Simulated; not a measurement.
Compare A (`C=C1C=C1S`) with its isomer B (`c1ccsc1`).

Calculated with an electronic-structure code (gas phase, PBE0-D4/def2-TZVP geometries, no zero-point term in ΔE). CCSD(T)/CBS adds triple-zeta CCSD(T) − MP2 to the extrapolated MP2 energy (def2 sets, frozen cores). DFT in def2-TZVPP. B3LYP here is the variant with VWN-RPA as its local correlation; programs differ in this. One conformer a species, not always the lowest.

A:

Z-matrix (Å, degrees):
```
C
C 1 1.326
H 1 1.082 2 120.8
H 1 1.082 2 120.8 3 179.9
C 2 1.425 1 154.6 3 -180.0
C 2 1.435 1 150.3 3 0.0
H 5 1.077 2 149.3 1 -0.0
S 6 1.700 2 149.6 1 -0.0
H 8 1.343 6 95.9 2 0.0
```

B:

```xyz
9

C    -0.719   -0.517    0.452
C     0.433   -0.841   -0.306
C     1.115    0.266   -0.717
S     0.359    1.697   -0.182
C    -0.884    0.829    0.599
H    -1.397   -1.249    0.870
H     0.742   -1.852   -0.538
H     2.020    0.313   -1.303
H    -1.668    1.353    1.124
```

(1) Which isomer does CCSD(T)/CBS put lower? Give the gap. (Best estimate.)

(2) Give E(B) − E(A) in kJ/mol with CCSD/def2-TZVPP, HF/def2-TZVPP, PBE0-D4, B3LYP, BLYP-D4, MP2/def2-TZVPP, B2PLYP. (Best estimate.)

(3) Does the order hold for the free energy at 298.15 K (harmonic terms from PBE0-D4)? (An estimate is asked.)

Largest T1 diagnostic: 0.013.

Results:

(1) The program gave: B, by 293.7 kJ/mol.

(2) The calculation gave: CCSD/def2-TZVPP -284.9, HF/def2-TZVPP -264.5, PBE0-D4 -283.7, B3LYP -271.3, BLYP-D4 -270.7, MP2/def2-TZVPP -310.2, B2PLYP -286.6. None reverses the order clearly.

(3) The calculation gave: Yes: G(B) − G(A) = -272.7 kJ/mol, for one conformer each.

From PBE to PBE0 (25 % exact exchange), in def2-TZVPP and without D4, E(B) − E(A) moves by −8.2 kJ/mol. The D4 term adds −5.5 kJ/mol with B3LYP and −2.4 kJ/mol with PBE0; it sums over pairs of atoms, weighted by their polarisabilities, and B3LYP, whose exchange is more repulsive, gets the larger term.

Wall times of runs on species here (9 atoms): BLYP-D4/def2-TZVPP single point (2 runs), 1.4 to 2.9 s each; PBE0-D4/def2-TZVPP single point (2 runs), 2.7 to 4 s each; PBE0-D4/def2-TZVP relaxation (2 runs), 18 to 31 s each; CCSD(T)/def2-TZVPP single point (2 runs), 57 s to 1.9 min each; PBE0-D4/def2-TZVP vibrational analysis (2 runs), 1.9 to 2.9 min each. They ran on 2 to 4 threads of AMD EPYC 7R43 or Arm Neoverse V1. The hosts were shared with other jobs. The program was a development build.
